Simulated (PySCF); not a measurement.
Consider isopentane, `CCC(C)C` (C5H12). Numbering: `[CH3:1][CH2:2][CH:3]([CH3:4])[CH3:5]`

Level of theory: M06-2X/def2-TZVP single points in PySCF, grid level 3; every species was optimised with PBE0-D3(BJ)/def2-SVP. Zero-point and thermal terms (298.15 K, 1 bar) come from unscaled GFN2-xTB harmonic frequencies, with soft modes damped to free rotors in the entropy. These were taken at the GFN2-xTB minima.

(1) Rank these bonds by dissociation enthalpy, weakest first.
A. C2–C3
B. C1–H
C. C1–C2
D. C3–H

Not ranked, since the method can't order them against a listed neighbour: C3–C4 (364 kJ/mol), C2–H (405 kJ/mol), C4–H (417 kJ/mol).

(2) For C3–C4, what are ΔE (electronic) and ΔG(298 K) of the homolysis?

## Answers

(1) A (355 kJ/mol), C (373 kJ/mol), D (399 kJ/mol), B (415 kJ/mol).

(2) ΔE = 393 and ΔG = 305 kJ/mol, beside ΔH = 364 kJ/mol. The radicals are `C[CH]CC` and CH3•.

Known limits: the order of C2–C3 and C3–C4, of C3–C4 and C1–C2, of C3–H and C2–H, of C2–H and C1–H and of more pairs is undecided: the gaps lie inside the method's error (some 10 kJ/mol, one structure a species).

A run of the PySCF calculation behind this (17 atoms in its input) needed 9.3 min (wall time) on one thread of Arm Neoverse V1, with a peak memory of 0.66 GiB. The host was shared with other jobs.
